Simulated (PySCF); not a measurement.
Isomers of C6H5Cl, mass 112.008 u with the commonest isotopes. Theory: PBE0/def2-SVPD in PySCF (dipole) on a GFN2-xTB geometry, gas phase. One conformer each, none proved a minimum here; rigid rotors.

Problem. Order these by dipole moment, largest first.
A. `[CH2:1]=[C:2]=[C:3]=[CH:4]/[CH:5]=[CH:6]\[Cl:7]` with C3–C4–C5–C6 180°
B. `[CH:1]#[C:2][C:3]#[C:4][CH2:5][CH2:6][Cl:7]` with C4–C5–C6–Cl7 180°
C. `ClC1=C[C@@H]2C=C[C@H]12`
D. `C=C1C=C/C1=C\Cl`

Solution. D (1.77 D), C (1.63 D), A (1.40 D), B (1.16 D).

Problem. Order these by rotational constant A, smallest first.
A. `[CH:1]#[C:2][C:3]#[C:4][CH2:5][CH2:6][Cl:7]` with C4–C5–C6–Cl7 180°
B. `ClC1=C[C@@H]2C=C[C@H]12`
C. `ClC1=CC=CC=C1`
D. `[CH2:1]=[C:2]=[C:3]=[CH:4]/[CH:5]=[CH:6]\[Cl:7]` with C3–C4–C5–C6 180°
E. `C=C1C=C/C1=C\Cl`

Solution. E (5581 MHz), C (5758 MHz), B (5878 MHz), D (12318 MHz), A (19928 MHz).

Problem. Order these by rotational constant C, largest first.
A. `[CH:1]#[C:2][C:3]#[C:4][CH2:5][CH2:6][Cl:7]` with C4–C5–C6–Cl7 180°
B. `C=C1C=C/C1=C\Cl`
C. `C1(=C[C@@H]2C=C[C@@H]21)Cl`
D. `ClC1=CC=CC=C1`
E. `[CH2:1]=[C:2]=[C:3]=[CH:4]/[CH:5]=[CH:6]\[Cl:7]` with C3–C4–C5–C6 180°

Solution. C (1402 MHz), D (1246 MHz), B (1033 MHz), E (668.0 MHz), A (583.6 MHz).

```json
{"SMILES": "C=C=C=C/C=C\\Cl", "point group": "Cs", "Ia (u·Å²)": "41.03", "Ib (u·Å²)": "715.55", "Ic (u·Å²)": "756.58", "κ": "-0.99", "μa (D)": "0.93", "μb (D)": "1.05", "μc (D)": "0.00"}
{"SMILES": "C=C1C=C/C1=C\\Cl", "point group": "Cs", "Ia (u·Å²)": "90.56", "Ib (u·Å²)": "398.56", "Ic (u·Å²)": "489.11", "κ": "-0.90", "μa (D)": "1.75", "μb (D)": "0.25", "μc (D)": "0.00"}
{"SMILES": "Clc1ccccc1", "point group": "C2v", "Ia (u·Å²)": "87.76", "Ib (u·Å²)": "317.74", "Ic (u·Å²)": "405.51", "κ": "-0.85", "μa (D)": "1.79", "μb (D)": "0.00", "μc (D)": "0.00"}
{"SMILES": "ClC1=C[C@@H]2C=C[C@H]12", "point group": "C1", "Ia (u·Å²)": "85.97", "Ib (u·Å²)": "316.20", "Ic (u·Å²)": "360.57", "κ": "-0.91", "μa (D)": "1.59", "μb (D)": "0.34", "μc (D)": "0.13"}
{"SMILES": "C#CC#CCCCl", "point group": "Cs", "Ia (u·Å²)": "25.36", "Ib (u·Å²)": "847.00", "Ic (u·Å²)": "865.99", "κ": "-1.00", "μa (D)": "1.15", "μb (D)": "0.14", "μc (D)": "0.00"}
```

Cost: 5 timed runs behind this (TDDFT PBE0/def2-SVPD; inputs of 12 atoms) took 16 to 28 s of wall time each (median 22 s), on one thread of various AMD EPYC and Arm Neoverse processors (where recorded). Some hosts were shared, so the times are rough.
